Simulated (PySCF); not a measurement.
# One shape, several levels: triplet C5H7N

Wanted: a comparison of 4 runs (U-revPBE/6-31G*, UBLYP/6-31G*, UPBE/6-31G*, USVWN5/6-31G*) of triplet C5H7N. Input form: a Python script.

Program for the calculation: PySCF 2.14.0.

1 further run of the same task is left out (set aside as unsound or not needed).

## 1. Starting point

C5H7N has 13 atoms, charge 0, and is taken as a triplet. SMILES of the parent species: `Cn1cccc1`. The coordinates come from a GFN2-xTB relaxation. That shape belongs to the parent species and isn't relaxed for this state.

Bond lengths: C1–N2 1.434 Å, N2–C3 1.358 Å, C3–C4 1.368 Å, C4–C5 1.407 Å, N2–C6 1.358 Å, C5–C6 1.368 Å, C1–H7 1.095 Å, C1–H8 1.090 Å, C1–H9 1.090 Å, C3–H10 1.073 Å, C4–H11 1.072 Å, C5–H12 1.072 Å, C6–H13 1.073 Å. Some angles: C1–N2–C3 125.6°, C1–N2–C6 125.6°, C3–N2–C6 108.7°, N2–C3–C4 108.7°, C3–C4–C5 107.0°, C4–C5–C6 107.0°, N2–C6–C5 108.7°, N2–C1–H7 111.1°, N2–C1–H8 109.9°, N2–C1–H9 109.9°.

## 2. The energy at U-revPBE/6-31G(d) (spherical functions) (run 1)

geometry.xyz

```xyz
13
C5H7N
C     -0.259540    -0.790570     1.666130
N     -0.083340    -0.188220     0.376490
C      0.423100    -0.805300    -0.722350
C      0.485180     0.101850    -1.744860
C      0.000250     1.323210    -1.240950
C     -0.337180     1.109880     0.067780
H      0.643140    -0.686400     2.277340
H     -0.479490    -1.852360     1.552220
H     -1.088070    -0.312340     2.188890
H      0.696090    -1.842530    -0.698170
H      0.834390    -0.085840    -2.741190
H     -0.091380     2.245970    -1.779440
H     -0.743130     1.782640     0.798100
```

input.py

```python
from pyscf import gto, dft

mol = gto.Mole()
mol.atom = 'geometry.xyz'
mol.max_memory = 1860
mol.verbose = 3
mol.basis = '6-31g*'
mol.spin = 2
mol.build()

mf = dft.UKS(mol)
mf.xc = 'revpbe'
mf.grids.level = 5
mf.conv_tol = 1e-10
mf.kernel()
if not mf.converged:
    mf = mf.newton().run(mf.mo_coeff, mf.mo_occ)

e_final = mf.e_tot
print('Final energy', e_final)
```

Started as:

```console
$ OMP_NUM_THREADS=1 python input.py
```

The program printed:

```text
WARN: HOMO -0.0551167921112792 >= LUMO -0.264433691164806

WARN: HOMO 0.064407086861233 >= LUMO -0.0766334143735521

WARN: HOMO -0.00210376392713751 >= LUMO -0.150192913447521

WARN: HOMO -0.000211188663265194 >= LUMO -0.146982266785051

WARN: HOMO -0.00225879271008766 >= LUMO -0.146621244756294

WARN: HOMO -0.00162325655728601 >= LUMO -0.146031404940063

WARN: HOMO -0.00164531734003504 >= LUMO -0.145912973162849

WARN: HOMO -0.00180611189556723 >= LUMO -0.145889093059379

WARN: HOMO -0.00180090075685824 >= LUMO -0.145895414772108

WARN: HOMO -0.00178617164079586 >= LUMO -0.145869861444652

WARN: HOMO -0.00179131500355156 >= LUMO -0.145878324345783

WARN: HOMO -0.00179085563887682 >= LUMO -0.145878578806552

WARN: HOMO -0.00179040133278763 >= LUMO -0.14587833247125

WARN: HOMO -0.00179085548792912 >= LUMO -0.14587881244225

converged SCF energy = -249.230601530193  <S^2> = 2.0042436  2S+1 = 3.0028277
Final energy -249.2306015301925
```

Run time: 62 s. Hardware: 1 thread of Arm Neoverse V2, shared host; peak memory 0.53 GiB.

## 3. The energy at UBLYP/6-31G(d) (spherical functions) (run 2)

job.py

```python
from pyscf import gto, dft

molecule = gto.M(
    atom=[
    ('C', (-0.259540, -0.790570, 1.666130)),
    ('N', (-0.083340, -0.188220, 0.376490)),
    ('C', (0.423100, -0.805300, -0.722350)),
    ('C', (0.485180, 0.101850, -1.744860)),
    ('C', (0.000250, 1.323210, -1.240950)),
    ('C', (-0.337180, 1.109880, 0.067780)),
    ('H', (0.643140, -0.686400, 2.277340)),
    ('H', (-0.479490, -1.852360, 1.552220)),
    ('H', (-1.088070, -0.312340, 2.188890)),
    ('H', (0.696090, -1.842530, -0.698170)),
    ('H', (0.834390, -0.085840, -2.741190)),
    ('H', (-0.091380, 2.245970, -1.779440)),
    ('H', (-0.743130, 1.782640, 0.798100)),
],
    verbose=4,
    max_memory=1860,
    charge=0,
    basis='6-31g*',
    spin=2,
)

calc0 = dft.UKS(molecule, xc='blyp')
calc0.grids.level = 5
calc0.conv_tol = 1e-10
calc0.kernel()
if not calc0.converged:
    calc0 = calc0.newton().run(calc0.mo_coeff, calc0.mo_occ)

e_tot = calc0.e_tot
print(f'total energy: {e_tot:.8f} hartree')
```

Started as:

```console
$ OMP_NUM_THREADS=1 python job.py
```

The program printed:

```text
PySCF version 2.14.0

[... 76 lines left out ...]
[... the frontier-level lines of each cycle are left out ...]
[... 17 lines left out ...]
[... 17 lines left out ...]
[... 17 lines left out ...]
[... 1 line left out ...]
cycle= 12 E= -249.178111093737  delta_E= -1.53e-10  |g|= 3.53e-06  |ddm|= 2.57e-05


cycle= 13 E= -249.178111093744  delta_E= -6.48e-12  |g|= 2.62e-06  |ddm|= 1.18e-05


Extra cycle  E= -249.178111093737  delta_E= 6.76e-12  |g|= 4.61e-06  |ddm|= 9.88e-06
converged SCF energy = -249.178111093737  <S^2> = 2.0036942  2S+1 = 3.0024618
total energy: -249.17811109 hartree
```

Run time: 62 s. Hardware: 1 thread of Arm Neoverse V2, shared host; peak memory 0.53 GiB.

Run 3 isn't shown in full; the table further down has it.

## 4. A single-point energy at USVWN5/6-31G(d) (spherical functions) (run 4)

job.py

```python
from pyscf import gto, dft

molecule = gto.M(
    atom='''
C       -0.259540      -0.790570       1.666130
N       -0.083340      -0.188220       0.376490
C        0.423100      -0.805300      -0.722350
C        0.485180       0.101850      -1.744860
C        0.000250       1.323210      -1.240950
C       -0.337180       1.109880       0.067780
H        0.643140      -0.686400       2.277340
H       -0.479490      -1.852360       1.552220
H       -1.088070      -0.312340       2.188890
H        0.696090      -1.842530      -0.698170
H        0.834390      -0.085840      -2.741190
H       -0.091380       2.245970      -1.779440
H       -0.743130       1.782640       0.798100
''',
    spin=2,
    verbose=4,
    basis='6-31g*',
    max_memory=1860,
)

mf = dft.UKS(molecule)
mf.xc = 'svwn'
mf.grids.level = 5
mf.conv_tol = 1e-10
mf.kernel()
if not mf.converged:
    mf = mf.newton().run(mf.mo_coeff, mf.mo_occ)

e_final = mf.e_tot
print('E = %.10f Eh' % e_final)
```

Started as:

```console
$ OMP_NUM_THREADS=1 python job.py
```

The program printed:

```text
PySCF version 2.14.0

[... 76 lines left out ...]
[... the frontier-level lines of each cycle are left out ...]
[... 17 lines left out ...]
[... 17 lines left out ...]
[... 17 lines left out ...]
[... 1 line left out ...]
cycle= 12 E= -247.039898124574  delta_E= 8.41e-12  |g|= 1.3e-05  |ddm|= 4.34e-05


cycle= 13 E= -247.039898124662  delta_E= -8.79e-11  |g|= 2.11e-06  |ddm|= 2.45e-05


Extra cycle  E= -247.039898124658  delta_E= 3.64e-12  |g|= 3.86e-06  |ddm|= 8.41e-06
converged SCF energy = -247.039898124658  <S^2> = 2.002357  2S+1 = 3.0015709
E = -247.0398981247 Eh
```

Wall time 40 s (1 thread of Arm Neoverse V2, shared host); peak memory 0.34 GiB.

## 5. Overview of the runs

```tsv
run	level	energy (Eh)	dipole moment (D)	HOMO energy (eV)	⟨S²⟩	wall time
1	U-revPBE/6-31G* (spherical functions)	-249.230602	0.81	-0.05	2.004	62 s
2	UBLYP/6-31G* (spherical functions)	-249.178111	0.77	0.11	2.004	62 s
3	UPBE/6-31G* (spherical functions)	-248.975124	0.81	-0.08	2.004	62 s
4	USVWN5/6-31G* (spherical functions)	-247.039898	0.84	-0.11	2.002	40 s
```

## 6. Results

```
                                 quantity          value
                      run 4: total energy  -247.03990 Eh
                     run 4: dipole moment         0.84 D
run 4: HOMO energy (highest over α and β)       -0.11 eV
                              run 4: ⟨S²⟩          2.002
```

The dipole moment (its size) runs from 0.77 D (UBLYP/6-31G*) to 0.84 D (USVWN5/6-31G*). Totals of different functionals can't be ranked against each other. All runs together took 3.8 min, the longest 62 s.
